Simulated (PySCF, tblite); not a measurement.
# COS: protonation, part 3 of 3

tblite 0.8.0 and PySCF 2.14.0. Atoms count from 0.

## 21. Protonation: CCSD(T)/ma-def2-TZVP

This step combines the energies above: geometries from PBE0-D3(BJ)/def2-SVP, zero-point and thermal terms from PBE0-D3(BJ)/def2-SVP.

What the job is given:

```
{"job": {"kind": "pa", "geom": {"xc": "PBE0", "basis": "def2-SVP", "d3": "d3bj", "grid": 1}, "hess": 1, "level": {"xc": "CCSD(T)", "basis": "ma-def2-TZVP"}}, "charge": 0, "multiplicity": 1}
O     -1.285176     0.115596    -0.012499
C     -0.128888     0.103038    -0.008365
S      1.434642     0.086036    -0.002770
```

Output (the driver's rows laid out field by field):

```text
protonation site by site, CCSD(T)/ma-def2-TZVP // PBE0-D3(BJ)/def2-SVP

row 1
  formula                 CHOS
  charge                  1
  multiplicity            1
  smiles                  OC#[S+]
  kept                    yes
  pieces                  1
  point_group             Cs
  atom                    0
  element                 O
  electronic              623.99
  enthalpy                603.06
  free_energy             576.59
  share_gas               5.487e-05

row 2
  formula                 CHOS
  charge                  1
  multiplicity            1
  smiles                  O=C=[SH+]
  kept                    yes
  pieces                  1
  point_group             Cs
  atom                    2
  element                 S
  electronic              641.25
  enthalpy                625.67
  free_energy             600.91
  share_gas               0.9999
```

It took 2.1 min on 1 thread of Arm Neoverse V1, shared host; peak memory 1.1 GiB.

Energy given off on adding a proton (kJ/mol, gas phase, 298 K for the thermal columns):

```csv
site,product,electronic,enthalpy,free energy
O0,OC#[S+],624.0,603.1,576.6
S2,O=C=[SH+],641.2,625.7,600.9
```

## 22. Single point (COS): wavefunction

Geometry: PBE0-D3(BJ)/def2-SVP.

What the job is given:

```
{"job": {"kind": "sp", "xc": "MP2", "basis": "ma-def2-TZVP", "grid": 2}, "charge": 0, "multiplicity": 1}
O     -1.285176     0.115596    -0.012499
C     -0.128888     0.103038    -0.008365
S      1.434642     0.086036    -0.002770
```

Method: wavefunction single point, frozen core, gas phase.

Log:

```text
final grid: 34168 points
cycle   1  E = -510.2377935688  dE =  6.028e-01  |g| = 6.660e-01  |ddm| = 1.539e+00
cycle   2  E = -510.2803013575  dE = -4.251e-02  |g| = 5.634e-01  |ddm| = 5.905e-01
cycle   3  E = -510.3391872909  dE = -5.889e-02  |g| = 4.708e-02  |ddm| = 2.707e-01
cycle   4  E = -510.3397828310  dE = -5.955e-04  |g| = 2.453e-02  |ddm| = 5.022e-02
cycle   5  E = -510.3399359199  dE = -1.531e-04  |g| = 5.351e-03  |ddm| = 2.173e-02
cycle   6  E = -510.3399483888  dE = -1.247e-05  |g| = 2.034e-03  |ddm| = 6.191e-03
cycle   7  E = -510.3399504781  dE = -2.089e-06  |g| = 6.034e-04  |ddm| = 3.468e-03
cycle   8  E = -510.3399507308  dE = -2.527e-07  |g| = 1.263e-04  |ddm| = 1.522e-03
cycle   9  E = -510.3399507421  dE = -1.129e-08  |g| = 2.238e-05  |ddm| = 3.330e-04
cycle  10  E = -510.3399507424  dE = -2.603e-10  |g| = 5.634e-06  |ddm| = 5.126e-05
converged SCF energy = -510.3399507424
E(HF, exact integrals) = -510.3400619353
E(MP2) = -510.8821035381
```

Wall time 2.2 s (1 thread of Arm Neoverse V1, shared host).

## 23. Single point (CHOS+, OC#[S+]): wavefunction

Geometry: PBE0-D3(BJ)/def2-SVP.

What the job is given:

```
{"job": {"kind": "sp", "xc": "MP2", "basis": "ma-def2-TZVP", "grid": 2}, "charge": 1, "multiplicity": 1}
O      0.231969    -0.063386     0.314459
C     -0.899464    -0.049132    -0.159261
S     -2.286533    -0.157455    -0.730956
H      0.724704     0.776390     0.462815
```

With the program's defaults for keys left out, this is: wavefunction single point, frozen core, gas phase.

Log:

```text
final grid: 39536 points
cycle   1  E = -510.4384196095  dE =  1.136e+00  |g| = 6.840e-01  |ddm| = 1.619e+00
cycle   2  E = -510.5014165822  dE = -6.300e-02  |g| = 5.733e-01  |ddm| = 7.056e-01
cycle   3  E = -510.5767382335  dE = -7.532e-02  |g| = 6.619e-02  |ddm| = 3.680e-01
cycle   4  E = -510.5779852035  dE = -1.247e-03  |g| = 2.493e-02  |ddm| = 9.913e-02
cycle   5  E = -510.5781722528  dE = -1.870e-04  |g| = 8.719e-03  |ddm| = 2.684e-02
cycle   6  E = -510.5782093707  dE = -3.712e-05  |g| = 4.164e-03  |ddm| = 8.696e-03
cycle   7  E = -510.5782292445  dE = -1.987e-05  |g| = 1.971e-03  |ddm| = 8.116e-03
cycle   8  E = -510.5782371628  dE = -7.918e-06  |g| = 8.333e-04  |ddm| = 5.752e-03
cycle   9  E = -510.5782388637  dE = -1.701e-06  |g| = 3.240e-04  |ddm| = 3.127e-03
cycle  10  E = -510.5782390311  dE = -1.674e-07  |g| = 6.726e-05  |ddm| = 1.109e-03
cycle  11  E = -510.5782390355  dE = -4.458e-09  |g| = 9.301e-06  |ddm| = 1.936e-04
converged SCF energy = -510.5782390355
E(HF, exact integrals) = -510.5783372559
E(MP2) = -511.1159033287
```

It took 2.7 s on 1 thread of Arm Neoverse V1, shared host; peak memory 0.49 GiB.

## 24. Single point (CHOS+, O=C=[SH+]): wavefunction

Geometry: PBE0-D3(BJ)/def2-SVP.

What the job is given:

```
{"job": {"kind": "sp", "xc": "MP2", "basis": "ma-def2-TZVP", "grid": 2}, "charge": 1, "multiplicity": 1}
O     -1.505284     0.166370     0.523031
C     -0.439370     0.114719     0.169053
S      1.158429     0.051450    -0.239894
H      0.839428    -0.140609    -1.556682
```

Level: wavefunction single point, frozen core, gas phase.

Log:

```text
final grid: 39536 points
cycle   1  E = -510.4176501348  dE =  1.033e+00  |g| = 7.894e-01  |ddm| = 1.634e+00
cycle   2  E = -510.4996108935  dE = -8.196e-02  |g| = 7.016e-01  |ddm| = 7.604e-01
cycle   3  E = -510.5873172519  dE = -8.771e-02  |g| = 9.190e-02  |ddm| = 3.352e-01
cycle   4  E = -510.5894553928  dE = -2.138e-03  |g| = 3.061e-02  |ddm| = 7.585e-02
cycle   5  E = -510.5898649264  dE = -4.095e-04  |g| = 9.374e-03  |ddm| = 3.402e-02
cycle   6  E = -510.5899212559  dE = -5.633e-05  |g| = 4.133e-03  |ddm| = 1.300e-02
cycle   7  E = -510.5899324389  dE = -1.118e-05  |g| = 1.401e-03  |ddm| = 6.242e-03
cycle   8  E = -510.5899343119  dE = -1.873e-06  |g| = 5.554e-04  |ddm| = 2.396e-03
cycle   9  E = -510.5899347222  dE = -4.103e-07  |g| = 2.058e-04  |ddm| = 1.038e-03
cycle  10  E = -510.5899347809  dE = -5.863e-08  |g| = 4.709e-05  |ddm| = 5.013e-04
cycle  11  E = -510.5899347831  dE = -2.236e-09  |g| = 1.459e-05  |ddm| = 1.093e-04
converged SCF energy = -510.5899347831
E(HF, exact integrals) = -510.5900566333
E(MP2) = -511.1204670711
```

It took 2.6 s on 1 thread of Arm Neoverse V1, shared host; peak memory 0.5 GiB.

## 25. Protonation: MP2/ma-def2-TZVP

This step combines the energies above: geometries from PBE0-D3(BJ)/def2-SVP, zero-point and thermal terms from PBE0-D3(BJ)/def2-SVP.

What the job is given:

```
{"job": {"kind": "pa", "geom": {"xc": "PBE0", "basis": "def2-SVP", "d3": "d3bj", "grid": 1}, "hess": 1, "level": {"xc": "MP2", "basis": "ma-def2-TZVP"}}, "charge": 0, "multiplicity": 1}
O     -1.285176     0.115596    -0.012499
C     -0.128888     0.103038    -0.008365
S      1.434642     0.086036    -0.002770
```

Output (the driver's rows laid out field by field):

```text
protonation site by site, MP2/ma-def2-TZVP // PBE0-D3(BJ)/def2-SVP

row 1
  formula                 CHOS
  charge                  1
  multiplicity            1
  smiles                  OC#[S+]
  kept                    yes
  pieces                  1
  point_group             Cs
  atom                    0
  element                 O
  electronic              613.84
  enthalpy                592.91
  free_energy             566.44
  share_gas               0.0004615

row 2
  formula                 CHOS
  charge                  1
  multiplicity            1
  smiles                  O=C=[SH+]
  kept                    yes
  pieces                  1
  point_group             Cs
  atom                    2
  element                 S
  electronic              625.82
  enthalpy                610.24
  free_energy             585.48
  share_gas               0.9995
```

It took 7.5 s on 1 thread of Arm Neoverse V1, shared host; peak memory 0.5 GiB.

Energy given off on adding a proton (kJ/mol, gas phase, 298 K for the thermal columns):

```csv
site,product,electronic,enthalpy,free energy
O0,OC#[S+],613.8,592.9,566.4
S2,O=C=[SH+],625.8,610.2,585.5
```

## 26. Single point (COS): HF/ma-def2-TZVP

Geometry: PBE0-D3(BJ)/def2-SVP.

What the job is given:

```
{"job": {"kind": "sp", "xc": "HF", "basis": "ma-def2-TZVP", "grid": 2}, "charge": 0, "multiplicity": 1}
O     -1.285176     0.115596    -0.012499
C     -0.128888     0.103038    -0.008365
S      1.434642     0.086036    -0.002770
```

Log:

```text
final grid: 34168 points
cycle   1  E = -510.2377935688  dE =  6.028e-01  |g| = 6.660e-01  |ddm| = 1.539e+00
cycle   2  E = -510.2803013575  dE = -4.251e-02  |g| = 5.634e-01  |ddm| = 5.905e-01
cycle   3  E = -510.3391872909  dE = -5.889e-02  |g| = 4.708e-02  |ddm| = 2.707e-01
cycle   4  E = -510.3397828310  dE = -5.955e-04  |g| = 2.453e-02  |ddm| = 5.022e-02
cycle   5  E = -510.3399359199  dE = -1.531e-04  |g| = 5.351e-03  |ddm| = 2.173e-02
cycle   6  E = -510.3399483888  dE = -1.247e-05  |g| = 2.034e-03  |ddm| = 6.191e-03
cycle   7  E = -510.3399504781  dE = -2.089e-06  |g| = 6.034e-04  |ddm| = 3.468e-03
cycle   8  E = -510.3399507308  dE = -2.527e-07  |g| = 1.263e-04  |ddm| = 1.522e-03
cycle   9  E = -510.3399507421  dE = -1.129e-08  |g| = 2.238e-05  |ddm| = 3.330e-04
cycle  10  E = -510.3399507424  dE = -2.603e-10  |g| = 5.634e-06  |ddm| = 5.126e-05
converged SCF energy = -510.3399507424
```

Run time: 0.4 s. Hardware: 1 thread of Arm Neoverse V1, shared host.

## 27. Single point (CHOS+, OC#[S+]): HF/ma-def2-TZVP

Geometry: PBE0-D3(BJ)/def2-SVP.

What the job is given:

```
{"job": {"kind": "sp", "xc": "HF", "basis": "ma-def2-TZVP", "grid": 2}, "charge": 1, "multiplicity": 1}
O      0.231969    -0.063386     0.314459
C     -0.899464    -0.049132    -0.159261
S     -2.286533    -0.157455    -0.730956
H      0.724704     0.776390     0.462815
```

Log:

```text
final grid: 39536 points
cycle   1  E = -510.4384196095  dE =  1.136e+00  |g| = 6.840e-01  |ddm| = 1.619e+00
cycle   2  E = -510.5014165822  dE = -6.300e-02  |g| = 5.733e-01  |ddm| = 7.056e-01
cycle   3  E = -510.5767382335  dE = -7.532e-02  |g| = 6.619e-02  |ddm| = 3.680e-01
cycle   4  E = -510.5779852035  dE = -1.247e-03  |g| = 2.493e-02  |ddm| = 9.913e-02
cycle   5  E = -510.5781722528  dE = -1.870e-04  |g| = 8.719e-03  |ddm| = 2.684e-02
cycle   6  E = -510.5782093707  dE = -3.712e-05  |g| = 4.164e-03  |ddm| = 8.696e-03
cycle   7  E = -510.5782292445  dE = -1.987e-05  |g| = 1.971e-03  |ddm| = 8.116e-03
cycle   8  E = -510.5782371628  dE = -7.918e-06  |g| = 8.333e-04  |ddm| = 5.752e-03
cycle   9  E = -510.5782388637  dE = -1.701e-06  |g| = 3.240e-04  |ddm| = 3.127e-03
cycle  10  E = -510.5782390311  dE = -1.674e-07  |g| = 6.726e-05  |ddm| = 1.109e-03
cycle  11  E = -510.5782390355  dE = -4.458e-09  |g| = 9.301e-06  |ddm| = 1.936e-04
converged SCF energy = -510.5782390355
```

It took 0.48 s on 1 thread of Arm Neoverse V1, shared host.

## 28. Single point (CHOS+, O=C=[SH+]): HF/ma-def2-TZVP

Geometry: PBE0-D3(BJ)/def2-SVP.

What the job is given:

```
{"job": {"kind": "sp", "xc": "HF", "basis": "ma-def2-TZVP", "grid": 2}, "charge": 1, "multiplicity": 1}
O     -1.505284     0.166370     0.523031
C     -0.439370     0.114719     0.169053
S      1.158429     0.051450    -0.239894
H      0.839428    -0.140609    -1.556682
```

Log:

```text
final grid: 39536 points
cycle   1  E = -510.4176501348  dE =  1.033e+00  |g| = 7.894e-01  |ddm| = 1.634e+00
cycle   2  E = -510.4996108935  dE = -8.196e-02  |g| = 7.016e-01  |ddm| = 7.604e-01
cycle   3  E = -510.5873172519  dE = -8.771e-02  |g| = 9.190e-02  |ddm| = 3.352e-01
cycle   4  E = -510.5894553928  dE = -2.138e-03  |g| = 3.061e-02  |ddm| = 7.585e-02
cycle   5  E = -510.5898649264  dE = -4.095e-04  |g| = 9.374e-03  |ddm| = 3.402e-02
cycle   6  E = -510.5899212559  dE = -5.633e-05  |g| = 4.133e-03  |ddm| = 1.300e-02
cycle   7  E = -510.5899324389  dE = -1.118e-05  |g| = 1.401e-03  |ddm| = 6.242e-03
cycle   8  E = -510.5899343119  dE = -1.873e-06  |g| = 5.554e-04  |ddm| = 2.396e-03
cycle   9  E = -510.5899347222  dE = -4.103e-07  |g| = 2.058e-04  |ddm| = 1.038e-03
cycle  10  E = -510.5899347809  dE = -5.863e-08  |g| = 4.709e-05  |ddm| = 5.013e-04
cycle  11  E = -510.5899347831  dE = -2.236e-09  |g| = 1.459e-05  |ddm| = 1.093e-04
converged SCF energy = -510.5899347831
```

Wall time 0.48 s (1 thread of Arm Neoverse V1, shared host).

## 29. Protonation: HF/ma-def2-TZVP

This step combines the energies above: geometries from PBE0-D3(BJ)/def2-SVP, zero-point and thermal terms from PBE0-D3(BJ)/def2-SVP.

What the job is given:

```
{"job": {"kind": "pa", "geom": {"xc": "PBE0", "basis": "def2-SVP", "d3": "d3bj", "grid": 1}, "hess": 1, "level": {"xc": "HF", "basis": "ma-def2-TZVP"}}, "charge": 0, "multiplicity": 1}
O     -1.285176     0.115596    -0.012499
C     -0.128888     0.103038    -0.008365
S      1.434642     0.086036    -0.002770
```

Output (the driver's rows laid out field by field):

```text
protonation site by site, HF/ma-def2-TZVP // PBE0-D3(BJ)/def2-SVP

row 1
  formula                 CHOS
  charge                  1
  multiplicity            1
  smiles                  OC#[S+]
  kept                    yes
  pieces                  1
  point_group             Cs
  atom                    0
  element                 O
  electronic              625.63
  enthalpy                604.7
  free_energy             578.22
  share_gas               2.415e-07

row 2
  formula                 CHOS
  charge                  1
  multiplicity            1
  smiles                  O=C=[SH+]
  kept                    yes
  pieces                  1
  point_group             Cs
  atom                    2
  element                 S
  electronic              656.33
  enthalpy                640.75
  free_energy             615.99
  share_gas               1.0
```

It took 1.4 s on 1 thread of Arm Neoverse V1, shared host.

Energy given off on adding a proton (kJ/mol, gas phase, 298 K for the thermal columns):

```csv
site,product,electronic,enthalpy,free energy
O0,OC#[S+],625.6,604.7,578.2
S2,O=C=[SH+],656.3,640.8,616.0
```

## 30. Results

The summary covers parts 1 to 3.

| quantity | value |
| --- | --- |
| strongest single infrared mode (GFN2-xTB) | 2198 cm⁻¹, 937 km/mol |
| zero-point energy (GFN2-xTB) | 5.7 kcal/mol |
| point group | Cinfv |
| rotational constants (main isotopes) | 6.09, 6.09 GHz |
| surface potential, least and greatest | -0.56 V and 0.98 V |
| proton affinity (−ΔH), O0 (M06-2X/def2-TZVP) | 600.2 kJ/mol |
| proton affinity (−ΔH), S2 (M06-2X/def2-TZVP) | 614.2 kJ/mol |
| proton affinity (−ΔH), O0 (CCSD(T)/ma-def2-TZVP) | 603.1 kJ/mol |
| proton affinity (−ΔH), S2 (CCSD(T)/ma-def2-TZVP) | 625.7 kJ/mol |
| proton affinity (−ΔH), O0 (MP2/ma-def2-TZVP) | 592.9 kJ/mol |
| proton affinity (−ΔH), S2 (MP2/ma-def2-TZVP) | 610.2 kJ/mol |
| proton affinity (−ΔH), O0 (HF/ma-def2-TZVP) | 604.7 kJ/mol |
| proton affinity (−ΔH), S2 (HF/ma-def2-TZVP) | 640.8 kJ/mol |

**Reading.** No mode is imaginary among the 4: a minimum at this level. The strongest single mode, at 2198 cm⁻¹, moves mainly C1. Unscaled tight-binding wavenumbers are off by several per cent, some by more. Its intensities can rank the bands wrongly. The optimisation took 2 steps and gained 0.018 eV; among the close pairs (by a distance rule), C1–S2 changed most, from 1.539 to 1.564 Å (PBE0/def2-SVP). At M06-2X/def2-TZVP the proton affinity (−ΔH) runs from 600.2 kJ/mol (O0) to 614.2 kJ/mol (S2). At CCSD(T)/ma-def2-TZVP the proton affinity (−ΔH) runs from 603.1 kJ/mol (O0) to 625.7 kJ/mol (S2). At MP2/ma-def2-TZVP the proton affinity (−ΔH) runs from 592.9 kJ/mol (O0) to 610.2 kJ/mol (S2). At HF/ma-def2-TZVP the proton affinity (−ΔH) runs from 604.7 kJ/mol (O0) to 640.8 kJ/mol (S2).
